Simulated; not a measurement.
Input file:

```yaml
crystal:
  periodic: [false, false, false]
  atoms:
    - {symbol: Be, position_ang: [0.000000, 0.000000, 0.000000]}
    - {symbol: H, position_ang: [0.000000, 0.000000, 1.348270]}
basis:
  gaussian: {orbitals: "6-31G*"}
magnetization: {spin_polarized: false, initial_magnetization: 1}
correlation: {active_space: {ras: {orbitals: [2, 1, 14], electrons: 2, max_holes: 2, max_particles: 2}, fixed_orbitals: true}}
scf: {lower_state_search: light}
```

```sh
$ dft run in.yaml --threads 1 --pin off --events-out ev --progress --plain --max-ram 2393MiB
```

(1) One thing in this input was set wrong on purpose, beside settings that are merely unusual. What is the gravest fault, and what does the program do?

Answers

(1) Electron count of the space is wrong. How the run ends: stopped by an error.
```
171 factors; integrals over basis functions are off by at most 6.6e-4 eV
mean field evaluation 1: about -411.3561 eV, gradient 5.3e0 eV
mean field evaluation 2: about -411.3587 eV, gradient 5.3e0 eV
mean field evaluation 4: about -412.1687 eV, gradient 4.5e-1 eV
mean field evaluation 8: about -412.1702 eV, gradient 4.0e-4 eV
mean field -412.17015219 eV, -15.1469737142 hartree, gradient 3.1e-6 eV, S^2 0.750000; 0 other end points of the search recorded, 0 dependent functions left out
reference -412.17015219 eV, -15.1469737142 hartree; 3, 2 occupied and 14, 15 virtual orbitals, 171 factors
Error: 2 electrons in 17 orbitals form no window around the highest filled level of the reference
```

Cost: the calculation behind this (2 atoms in its input) lasted 0.06 s of wall time on one thread of Arm Neoverse V1. The host was shared with other jobs. The program was a development build.
